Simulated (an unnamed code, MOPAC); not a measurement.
Relaxed torsion scan: C2H4O2, SMILES CC(=O)O. Scanned: dihedral O4–C2–O3–H8; all other coordinates were relaxed at B3LYP-D3(BJ)/def2-SVP. Points at φ and −φ are mirror images.

Atom numbering (GFN2-xTB optimised geometry, Å):
```
8

C     -0.9545    -0.1551     0.0169
C      0.4565     0.3124    -0.1937
O      1.3325    -0.4403     0.4878
O      0.7990     1.2377    -0.8770
H     -1.6390     0.4703    -0.5468
H     -1.0403    -1.1902    -0.3044
H     -1.1917    -0.1105     1.0770
H      2.2374    -0.1241     0.3401
```

Computed with: PM3, restricted, heats of formation // B3LYP-D3(BJ)/def2-SVP (MOPAC); RHF/cc-pVTZ // B3LYP-D3(BJ)/def2-SVP (unnamed code); CCSD(T)/cc-pVTZ = CCSD(T) on RHF/cc-pVTZ, frozen core // B3LYP-D3(BJ)/def2-SVP (unnamed code).

Energies relative to the lowest point of each profile, in kcal/mol:

```tsv
φ / °	PM3	RHF/cc-pVTZ
-160	4.2	6.9
-140	5.5	9.0
-120	6.9	11.3
-80	7.0	11.8
-60	5.1	8.9
-40	2.7	4.8
0	0.0	0.0
40	2.7	4.8
60	5.1	8.9
80	7.0	11.8
100	7.7	12.6
160	4.2	6.9
```

Task: Predict the corresponding CCSD(T)/cc-pVTZ column.

Result: -160: 6.3; -140: 8.5; -120: 11.2; -80: 12.0; -60: 8.9; -40: 4.8; 0: 0.0; 40: 4.8; 60: 8.9; 80: 12.0; 100: 12.7; 160: 6.3 (kcal/mol).
